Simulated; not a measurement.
Input file:

```yaml
crystal:
  periodic: [false, false, false]
  atoms:
    - {symbol: Al, position_ang: [0.000000, 0.000000, 0.000000]}
    - {symbol: H, position_ang: [0.000000, 0.000000, 1.604550]}
basis:
  gaussian: {orbitals: cc-pVTZ-DK}
magnetization: {spin_polarized: true, initial_magnetization: 0}
hamiltonian: {xc: {name: B3LYP}}
correlation: {method: ccsdt_q, electrons: outside_noble_gas}
accuracy: high
output: {forces: true}
```

```sh
$ dft run in.yaml --threads 1 --pin off --events-out ev --progress --plain --max-ram 2393MiB
```

The program prints:

```
632 factors; integrals over basis functions are off by at most 3.7e-9 eV
mean field evaluation 1: about -6623.9702 eV, gradient 7.9e0 eV
mean field evaluation 2: about -6623.9689 eV, gradient 7.9e0 eV
mean field evaluation 4: about -6624.5277 eV, gradient 3.7e-1 eV
mean field evaluation 8: about -6624.5287 eV, gradient 6.7e-4 eV
mean field evaluation 16: about -6624.5287 eV, gradient 1.6e-8 eV
mean field -6624.52871624 eV, -243.4469400550 hartree, gradient 1.5e-8 eV, S^2 0.000000; 2 other end points of the search recorded, 0 dependent functions left out
5 core orbitals not correlated: weight in the atoms' cores, before any rotation towards them, 1.000 or more for the frozen orbitals, at most 0.000 for the correlated occupied ones
reference -6609.39911933 eV, -242.8909376237 hartree; 2, 2 occupied and 41, 41 virtual orbitals, 632 factors
second order -1.73353296 eV of doubles, -0.07243958 eV of singles
cycle   1  -2.13678655 eV  change   -3.3e-1 eV  update   6.4e-2
cycle   2  -2.37504576 eV  change   -2.4e-1 eV  update   3.1e-2
cycle   3  -2.37711002 eV  change   -2.1e-3 eV  update   8.1e-3
cycle   4  -2.38108795 eV  change   -4.0e-3 eV  update   3.6e-3
cycle   5  -2.38082574 eV  change    2.6e-4 eV  update   1.1e-3
cycle   6  -2.38021965 eV  change    6.1e-4 eV  update   4.2e-4
cycle   7  -2.38040600 eV  change   -1.9e-4 eV  update   1.7e-4
cycle   8  -2.38042868 eV  change   -2.3e-5 eV  update   5.1e-5
cycle   9  -2.38040273 eV  change    2.6e-5 eV  update   1.2e-5
cycle  10  -2.38040332 eV  change   -5.9e-7 eV  update   3.4e-6
cycle  11  -2.38040310 eV  change    2.2e-7 eV  update   1.1e-6
cycle  12  -2.38040317 eV  change   -7.4e-8 eV  update   2.6e-7
cycle  13  -2.38040296 eV  change    2.1e-7 eV  update   8.5e-8
cycle  14  -2.38040292 eV  change    4.6e-8 eV  update   3.1e-8
cycle  15  -2.38040292 eV  change   -6.6e-9 eV  update   1.9e-8
cycle  16  -2.38040296 eV  change   -3.3e-8 eV  update   2.2e-8
cycle  17  -2.38040297 eV  change   -1.3e-8 eV  update   8.5e-9
cycle  18  -2.38040297 eV  change   -3.2e-9 eV  update   2.6e-9
cycle  19  -2.38040297 eV  change    1.3e-9 eV  update  7.1e-10
cycle  20  -2.38040297 eV  change   4.1e-10 eV  update  2.7e-10
perturbative correction -0.00135380 eV, -0.0000497514 hartree
the calculation of the forces begins
Total energy: -6611.78087610 eV, -242.9784655707 hartree
Relativity: scalar
Atom 0 at     0.000000     0.000000     0.000000 Å, force     0.000000     0.000000    -0.593632 eV/Å
Atom 1 at     0.000000     0.000000     1.604550 Å, force    -0.000000    -0.000000     0.593632 eV/Å
Dipole moment:    -0.000000     0.000000     0.018662 e Å
```

Forces (eV/Å):
```
Al   0.000  0.000 -0.594
H    0.000  0.000  0.594
```

Ran on 1 thread of Intel Xeon, shared host: 91 s wall, 1.4 GiB peak host memory.
